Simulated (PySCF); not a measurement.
**Unknowns**

- coordinates at the GFN2-xTB level
- PBE0/pcSseg-1 with gauge-including orbitals
- spin–spin couplings from B3LYP/pcJ-1 (spin–dipole term left out of most H,H and C,H couplings)
- run in PySCF
- one computed conformer, gas phase, relativity neglected, rapidly exchanging positions averaged

References, each an isolated molecule treated in the same way: TMS for ¹H (σref 31.72) and ¹³C (σref 186.93). Multiplet labels drop J under 1 Hz and among equivalent protons, and merge close values. Unscaled 3J(H,H) run several per cent high. Where no couplings were computed, multiplicities follow the n + 1 count of equivalent neighbours, and m marks all less simple cases (inequivalent or close neighbours, rings, F or P nearby). Acid and N–H amide carbonyl carbons lie up to 10 ppm further downfield in solution (hydrogen bonding). Shifts are as computed. Against solution values, carbons near 30 ppm lie about +3 ppm off and those near 130 ppm about +5 ppm. Of 1309 compounds with measured shifts, 239 miss one by over three times the rms of a fit or turn the order of signals round; such compounds aren't used in these exercises. OH and NH positions are gas-phase values without hydrogen bonding to other molecules.

Problem. C6H6. ¹H NMR (300 MHz, computed): δ 6.26 (m, 2H), 6.01 (m, 2H), 5.80 (m, 2H). ¹³C{¹H} NMR (computed): δ 135.1 (CH2), 125.1 (CH), 99.5 (C). What is it?

Solution. `C=CC#CC=C`. Rings plus π bonds: 4 (no ring in the answer). 3 carbon signals for 6 carbons: some carbons are equivalent by symmetry or fast rotation. Carbon types of the structure: 2 × C, 2 × CH, 2 × CH2, which accounts for all hydrogens. δC 135.1: terminal =CH2 carbon; as expected for a trigonal carbon in a double bond. δC 125.1: alkene CH; an sp2 carbon of a C=C bond. δC 99.5: alkyne carbon; the triple bond shields along its axis, which puts it between sp3 and sp2 carbons. δH 6.26: hydrogen on an alkene CH; a vinylic proton, deshielded by the sp2 carbon and the C=C anisotropy.

This is the structure that produced the data.

Problem. C4H7NO. ¹H NMR (500 MHz, computed): δ 6.93 (d, J = 17.5 Hz, 1H), 6.01 (d, J = 11.0 Hz, 1H), 5.86 (dd, J = 17.5, 11.0 Hz, 1H), 4.45 (br, 1H), 3.23 (d, J = 5.6 Hz, 3H). ¹³C{¹H} NMR (computed): δ 165.1 (C), 137.1 (CH2), 137.0 (CH), 26.4 (CH3). Give a structure.

Solution. N-methylacrylamide. The formula gives 2 degrees of unsaturation (no ring in the answer). 4 carbon signals for 4 carbons: no two carbons are equivalent. Carbon types of the structure: 1 × C, 1 × CH, 1 × CH2, 1 × CH3, leaving 1 H on heteroatoms. δC 165.1: amide carbonyl carbon; it is a carbonyl in resonance with an O or N lone pair, the region of acids, esters and amides. δC 137.1: β carbon of a C=C–C=O unit; conjugation with the carbonyl draws π density from the β position. δC 137.0: α carbon of a C=C–C=O unit; as expected for a trigonal carbon in a double bond. δH 4.45: hydrogen on an amide-type nitrogen; exchangeable, gas-phase position.

The data come from this structure; uniqueness wasn't tested.

Wall-clock times: PBE0/pcSseg-1 NMR shielding (2 runs, 12 to 13 atoms), 9.7 to 10 s each; B3LYP/pcJ-1 indirect spin-spin coupling (13 atoms), 23 s. They ran on one thread of Intel Xeon Platinum 8488C (where recorded). Each time covers all that its run computed. Some hosts were shared with other jobs.
